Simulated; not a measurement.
A nudged elastic band was laid between two geometries of CH7Si2 (10 atoms, charge -1, multiplicity 1).

Method: RKS B3LYP-D4/cc-pVDZ.

| Item | Value |
| --- | --- |
| movable images | 5 |
| climbing image | yes |
| spring | 5.0 eV/Å² |
| optimiser | quadratic models (default) |
| start path | through a guess of the saddle point |
| force threshold | 0.05 eV/Å |
| iteration limit | 60 |
| end points | relaxed |

Initial state:

```xyz
10
Properties=species:S:1:pos:R:3
Si -1.124 0.861 -0.737
C -0.070 -0.574 -0.478
Si 1.121 -0.741 0.860
H -2.538 0.547 -1.237
H -0.741 1.960 -1.749
H -1.331 1.656 0.537
H 0.040 -1.267 -1.327
H 1.243 -2.150 1.448
H 0.783 0.145 2.042
H 2.617 -0.436 0.640
```

Final state:

```xyz
10
Properties=species:S:1:pos:R:3
Si -0.983 0.919 -0.857
C -0.356 -0.634 -0.197
Si 1.045 -0.774 0.923
H -2.505 0.992 -1.010
H -0.568 1.419 -2.256
H -0.624 2.100 0.024
H -0.669 -1.555 -0.715
H 2.458 -1.104 0.398
H 0.916 -1.866 1.989
H 1.285 0.504 1.702
```

(1) Which bonds break or form, and what moves?

(2) Give the energies along the band, and the barrier.

(3) What is the geometry of the highest image?

(4) What are the harmonic wavenumbers there?

The band took 23 iterations and about 6 core-minutes.

Results:

(1) No bond is made or broken. The dihedral Si1–C2–Si3–H10 goes from -98 to 24°. The two ends are copies of one structure, up to a mirror image or an exchange of like atoms.

(2) The run converged. The highest image is number 3 of 0 to 6, 5.2 kJ/mol above the ends, which have the same energy within 2 meV. A vibrational analysis at the climbing image gives one clearly imaginary mode, 163i cm⁻¹: a first-order saddle point. Limits of this set-up: an anion without diffuse functions, the dipole of an ion depends on the origin.

| image | path coordinate (Å) | energy (kJ/mol) | dihedral Si1–C2–Si3–H10 (°) |
| --- | --- | --- | --- |
| 0 | 0.00 | 0.0 | -98 |
| 1 | 0.60 | 1.1 | -81 |
| 2 | 1.21 | 3.7 | -68 |
| 3 | 1.81 | 5.2 | -60 |
| 4 | 2.81 | 1.9 | -42 |
| 5 | 3.80 | 0.1 | -11 |
| 6 | 4.79 | 0.0 | 24 |

(3) 
```xyz
10
Properties=species:S:1:pos:R:3:forces:R:3
Si -1.076 0.895 -0.815 0.00 0.00 0.00
C -0.069 -0.548 -0.456 0.01 0.01 0.01
Si 1.076 -0.740 0.919 0.00 0.00 0.00
H -2.604 0.732 -0.854 0.00 0.00 0.00
H -0.873 1.619 -2.156 0.00 0.00 0.00
H -0.868 1.996 0.210 0.00 0.00 0.00
H -0.139 -1.414 -1.129 0.00 0.00 0.00
H 1.756 -2.101 0.881 0.00 0.00 0.00
H 0.539 -0.668 2.354 0.00 0.00 0.00
H 2.258 0.229 1.045 0.00 0.00 0.00
```

(4) 163i, 73, 170, 235, 579, 609, 653, 690, 803, 910, 915, 920, 945, 965, 1007, 1041, 1103, 1912, 1927, 1969, 1992, 2049, 2073, 3106 cm⁻¹.

Run time: 5.6 min on 1 thread of Arm Neoverse V1, with other jobs on the host, peak memory 0.26 GiB.
